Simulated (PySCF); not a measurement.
C5H6O.
Bonds: C1–C2, C2–C3 (aromatic), C3–C4 (aromatic), C4–C5 (aromatic), C5–O6 (aromatic), C2–O6 (aromatic). Hydrogens: H7, H8, H9 on C1; H10 on C3; H11 on C4; H12 on C5.

A GFN2-xTB structure was refined with CAM-B3LYP/6-31G* geometry optimisation, gas phase (PySCF). Its GFN2-xTB values:

```tsv
coordinate	GFN2-xTB
C1–C2	1.487 Å
C1–H7	1.089 Å
C2–C3	1.363 Å
C2–O6	1.351 Å
C3–C4	1.418 Å
C3–H10	1.071 Å
C4–C5	1.358 Å
C4–H11	1.071 Å
C5–O6	1.346 Å
C5–H12	1.072 Å
C1–C2–C3	131.7°
C1–C2–O6	118.5°
C2–C3–C4	106.4°
C2–O6–C5	107.4°
C3–C2–O6	109.8°
C3–C4–C5	105.8°
C4–C5–O6	110.6°
```

Task: How do these coordinates change at the CAM-B3LYP/6-31G* level?

Result: 
| coordinate | CAM-B3LYP/6-31G* (Å or °) | change |
| --- | --- | --- |
| C3–C4 | 1.433 | +0.015 |
| C5–O6 | 1.359 | +0.013 |
| C2–O6 | 1.361 | +0.010 |
| C3–H10 | 1.081 | +0.010 |
| C4–H11 | 1.080 | +0.009 |
| C5–H12 | 1.079 | +0.007 |
| C2–C3 | 1.357 | -0.006 |
| C1–H7 | 1.095 | +0.006 |
| C4–C5 | 1.353 | -0.005 |
| C1–C2 | 1.486 | -0.001 |
| C1–C2–C3 | 133.7 | +2.0 |
| C1–C2–O6 | 116.6 | -1.9 |
| C2–C3–C4 | 106.6 | +0.2 |
| C4–C5–O6 | 110.4 | -0.2 |
| C3–C2–O6 | 109.7 | -0.1 |
| C3–C4–C5 | 105.9 | +0.1 |
| C2–O6–C5 | 107.4 | 0.0 |

The energy falls by 0.61 kcal/mol over 5 energy and gradient evaluations, the largest force component goes from 0.0153 to 1.5e-04 Eh/bohr, and the atoms move by 0.023 Å rms after alignment. The bond that changes most is C3–C4 (both ends aromatic CH carbon), which lengthens by 0.015 Å. Bonds longer at the end by more than 0.005 Å: 9 of 12; shorter: 1. Rotational constants go from 8893, 3586, 2597 to 8878, 3556, 2580 MHz.

The run used 96 basis functions and 33 SCF cycles in all. On one thread, Arm Neoverse V1 (aarch64), on a shared host, this took 22 s wall and 0.45 GiB of memory at its peak.

No frequency check.
